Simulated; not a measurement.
How the band gap of LiNbO3 (R3c, No. 161) moves with the method

No measured value is used here.

| level (code) | value (eV) |
|---|---|
| PBE | 3.59 |
| r²SCAN | 4.01 |
| HSE06 | 5.04 |
| PBE0 | 5.80 |
| r²SCAN0 | 6.13 |

Computed values are for a static lattice. Levels without +SOC have no spin–orbit coupling; where heavier elements are present it shifts gaps, mostly down, and can invert bands.  Values are at a fixed cell, not relaxed at this level and not confirmed as the measured one. Cutoffs and k meshes differ between the levels. The program's density-functional and Hartree–Fock values are scalar-relativistic unless marked +SOC, with PAW data made under PBE.

The program is a quantum-chemistry and plane-wave code.
